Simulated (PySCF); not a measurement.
Electrostatic solvation of a mixed set.

Computed with PySCF at wB97X-D/pcSseg-2, non-relativistic, each on one gas-phase PBE0-D3(BJ)/def2-TZVP geometry that isn't relaxed in the solvent. The solvent is an IEF-PCM continuum (cavity from Bondi-type radii × 1.2). The model holds no explicit solvent molecules, cavitation or dispersion. Spin–orbit coupling is left out although an atom past zinc is present.

Task: Order them by E(solvent) − E(gas) in chloroform (ε = 4.711), most negative first (kcal/mol).
A. `[CH2:1]1[CH2:2][O:3][CH2:4][CH2:5][O:6]1` with O6–C1–C2–O3 -57°, C1–C2–O3–C4 57°, C2–O3–C4–C5 -57°, O3–C4–C5–O6 57° (1,4-dioxane)
B. `O=S(=O)(Cl)Cl` (sulfuryl chloride)
C. `O=S=O`
D. `[CH3:1][CH2:2][CH2:3][C:4](=[O:5])[OH:6]` with C1–C2–C3–C4 179°, C2–C3–C4–O5 1°, C3–C4–O6–H 180° (butyric acid)
E. `ClCBr`
F. `[CH3:1][CH2:2][C:3](=[O:4])[O:5][CH3:6]` with C1–C2–C3–O4 0°, C2–C3–O5–C6 180°

Result: D (-4.8), F (-3.8), A (-3.6), C (-3.1), E (-2.4), B (-2.1).

```json
{"SMILES": "CCCC(=O)O", "charge": "0", "ΔE (kcal/mol)": "-4.8", "polarisation term (kcal/mol)": "-5.3", "HOMO shift (eV)": "-0.10", "dipole gas (D)": "1.60", "dipole solvent (D)": "2.01", "atoms": "14"}
{"SMILES": "CCC(=O)OC", "charge": "0", "ΔE (kcal/mol)": "-3.8", "polarisation term (kcal/mol)": "-4.2", "HOMO shift (eV)": "-0.15", "dipole gas (D)": "1.80", "dipole solvent (D)": "2.25", "atoms": "14"}
{"SMILES": "C1COCCO1", "charge": "0", "ΔE (kcal/mol)": "-3.6", "polarisation term (kcal/mol)": "-3.9", "HOMO shift (eV)": "+0.01", "dipole gas (D)": "0.00", "dipole solvent (D)": "0.01", "atoms": "14"}
{"SMILES": "O=S=O", "charge": "0", "ΔE (kcal/mol)": "-3.1", "polarisation term (kcal/mol)": "-3.4", "HOMO shift (eV)": "+0.12", "dipole gas (D)": "1.85", "dipole solvent (D)": "2.14", "atoms": "3"}
{"SMILES": "ClCBr", "charge": "0", "ΔE (kcal/mol)": "-2.4", "polarisation term (kcal/mol)": "-2.7", "HOMO shift (eV)": "+0.06", "dipole gas (D)": "1.67", "dipole solvent (D)": "2.08", "atoms": "5"}
{"SMILES": "O=S(=O)(Cl)Cl", "charge": "0", "ΔE (kcal/mol)": "-2.1", "polarisation term (kcal/mol)": "-2.3", "HOMO shift (eV)": "+0.10", "dipole gas (D)": "1.89", "dipole solvent (D)": "2.26", "atoms": "5"}
```

Over the 6 neutral species the correlation coefficient of ΔE with the squared gas-phase dipole is 0.28. The polarisation term is half the interaction of the solute with the induced surface charges.

Note: wB97X-D ran without an empirical dispersion term, which enters the total energy and its gradient alone.

Run times: 12 timed runs behind this (wB97X-D/pcSseg-2 NMR shielding; inputs of 3 to 14 atoms) took 2.2 to 61 s of wall time each (median 16 s), on 1 to 2 threads of various AMD EPYC and Intel Xeon processors. The hosts were shared with other jobs.
